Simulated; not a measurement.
Rock-salt SrS: band gap by level of theory

No measured value is used here.

```tsv
level (code)	value (eV)	cell (Å³/atom)
LDA+SOC	2.20 (indirect)	26.87
BLYP	2.56	26.87
PBEsol+SOC	2.28 (indirect)	26.87
RPBE	2.59	26.87
r²SCAN+SOC	2.83 (indirect)	26.87
HSE06+SOC	3.38 (indirect)	26.87
PBE0	4.15	27.45
```

Computed values are for a static lattice. Levels without +SOC have no spin–orbit coupling; where heavier elements are present it shifts gaps, mostly down, and can invert bands.  Values are at a fixed cell, not relaxed at this level and not confirmed as the measured one; PBE0 at the level's own relaxed cell. Cutoffs and k meshes differ between the levels. The program's density-functional and Hartree–Fock values are scalar-relativistic unless marked +SOC, with PAW data made under PBE.

The program is an electronic-structure code.
